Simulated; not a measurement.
Consider the substitution at a C–F bond: `CSCF` + NH₃ → `CSCN` + H–F.

Calculated with an electronic-structure code (gas phase, PBE0-D4/def2-TZVP geometries, no zero-point term in ΔE). CBS: MP2 limit from def2 TZ/QZ plus the TZ coupled-cluster correction, frozen cores. This one scheme is used for every species. DFT in def2-TZVPP. One conformer a species, not always the lowest.

```tsv
level	ΔE (eV)
BHLYP	-0.04
HF/def2-QZVPP	0.01
```

(1) What does CCSD(T)/CBS give? (Estimate.)

Largest T1 diagnostic among the species: 0.011.

## Answers

(1) The program gave: -0.18 eV. The listed levels differ from it by 0.14, 0.19 eV.

From PBE to PBE0 (25 % exact exchange), in def2-TZVPP and without D4, ΔE moves by −0.04 eV. The D4 term adds −0.07 eV with B3LYP and −0.04 eV with PBE0; it sums over pairs of atoms, weighted by their polarisabilities, and B3LYP, whose exchange is more repulsive, gets the larger term.

B3LYP here is the variant with VWN-RPA as its local correlation; programs differ in this.

CCSD(T)/CBS has its own doubt, a few kJ/mol and more with outer-core shells, so smaller differences from it don't rank the levels.

Wall-clock times of runs on species here (2 to 11 atoms): PBE0-D4/def2-TZVPP single point (4 runs), 0.15 to 4 s each; PBE0-D4/def2-TZVP vibrational analysis (4 runs), 1.2 s to 3.2 min each. They ran on 2 threads of AMD EPYC 7R13 or Arm Neoverse V1 (where recorded). Some hosts were shared, and the program was a development build.
